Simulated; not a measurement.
# Molecular dynamics of CH₄O₃

The input (input.yaml):

```yaml
crystal:
  periodic: [false, false, false]
  atoms:
    - { symbol: O, position_ang: [-0.970449, 0.883606, -0.541944] }
    - { symbol: C, position_ang: [-0.074533, 0.195954, 0.302832] }
    - { symbol: O, position_ang: [1.255761, 0.585588, 0.008923] }
    - { symbol: O, position_ang: [-0.087257, -1.230569, 0.094494] }
    - { symbol: H, position_ang: [-0.586007, 0.90717, -1.445753] }
    - { symbol: H, position_ang: [-0.377328, 0.458253, 1.321868] }
    - { symbol: H, position_ang: [1.826539, -0.211124, 0.027552] }
    - { symbol: H, position_ang: [-0.986735, -1.588888, 0.232038] }
basis:
  gaussian: { orbitals: "6-31G" }
hamiltonian:
  xc: r2scan
  dispersion: d4
md:
  timestep: 3.0
  n_steps: 40
  ensemble: nvt_langevin
  temperature: 500.0
  initial_velocities: maxwell_boltzmann
  seed: 554226
  friction: 0.05
scf:
  lower_state_search: "off"
```

Command:

```bash
$ dft run input.yaml --threads 1 --pin off --max-ram 2048MiB --backend cpu --events-out ev --progress --plain --runs-dir out
```

It starts from a relaxed structure.

Output, in part (step lines, the closing report, with atoms numbered from 0):

```
md step     0: t =     0.00 fs  T =   437.5 K  F+E_penalty+E_count = -7236.63736894 eV  E_kin = 0.452410 eV  (13 SCF iters)
[... lines left out ...]
Total energy: -7221.31774724 eV, -265.3785324261 hartree
Atom 0 at    -1.273073     0.795108    -0.358056 Å, force     0.942252    -2.814607    -0.535791 eV/Å
Atom 1 at    -0.273450    -0.077306    -0.237281 Å, force     0.945923     3.664399     3.272610 eV/Å
Atom 2 at     0.899192     0.508767    -0.377878 Å, force    -1.307501    -1.589402    -0.820936 eV/Å
Atom 3 at    -0.235576    -1.154712     0.692847 Å, force     6.052563     9.269471    -0.411037 eV/Å
Atom 4 at     6.794947     0.445104   -11.801997 Å, force     0.000025     0.000355     0.000099 eV/Å
Atom 5 at    -0.721223    -1.831422     0.587100 Å, force    -6.629192    -8.541851    -1.505926 eV/Å
Atom 6 at     4.030073    -3.682392    -0.625718 Å, force    -0.003989     0.011311     0.000992 eV/Å
Atom 7 at     2.694025    -4.257077    -8.136907 Å, force    -0.000081     0.000325    -0.000011 eV/Å
Dipole moment:     0.262800    -1.011395    -0.713393 e Å
```

The steps, from the saved trajectory:

```csv
time (fs),T (K),potential energy less start (eV)
0.0,438,0.000
3.0,312,0.117
6.0,198,0.415
9.0,311,0.434
12.0,286,0.657
15.0,294,0.426
18.0,340,0.491
21.0,400,1.243
24.0,692,0.945
27.0,766,0.974
30.0,402,1.123
33.0,556,0.913
36.0,588,0.624
39.0,511,0.805
42.0,773,1.337
45.0,543,1.772
48.0,468,1.129
51.0,1609,1.655
54.0,3610,4.368
57.0,1448,6.413
60.0,904,6.409
63.0,5917,9.251
66.0,20595,12.068
69.0,14884,12.630
72.0,10869,12.376
75.0,8963,12.049
78.0,6813,11.847
81.0,5653,11.357
84.0,5222,9.923
87.0,4592,10.346
90.0,14126,12.361
93.0,9663,12.935
96.0,7289,12.922
99.0,5551,12.347
102.0,4404,12.277
105.0,4444,11.995
108.0,5263,9.372
111.0,7518,10.564
114.0,15968,14.973
117.0,11646,14.786
120.0,9631,15.320
```

All steps were run. The temperature shot up to 21000 K, far beyond the bath's, so the integration failed: the time step of 3 fs is too long for the fastest motions that this run met, and the later frames carry no physical meaning.

Parted: O1–H5 0.98 → 14.01 Å, C2–H6 1.10 → 1.99 Å, O3–H7 0.98 → 5.24 Å, O4–H8 0.98 → 9.81 Å. Joined: O4–H6 2.11 → 0.84 Å. It ends as CHO3 + H + H + H. Pairs count as bonded within 1.25 times the sum of covalent radii (0.12 Å more for H–H).

Last frame:

```xyz
8
Properties=species:S:1:pos:R:3
O -1.273 0.795 -0.358
C -0.274 -0.077 -0.237
O 0.899 0.509 -0.378
O -0.236 -1.155 0.693
H 6.795 0.445 -11.802
H -0.721 -1.831 0.587
H 4.030 -3.682 -0.626
H 2.694 -4.257 -8.137
```

Run time: 60 s on 1 thread of Intel(R) Xeon(R) Platinum 8375C CPU @ 2.90GHz (Ice Lake), with other jobs on the host, peak memory 0.11 GiB.
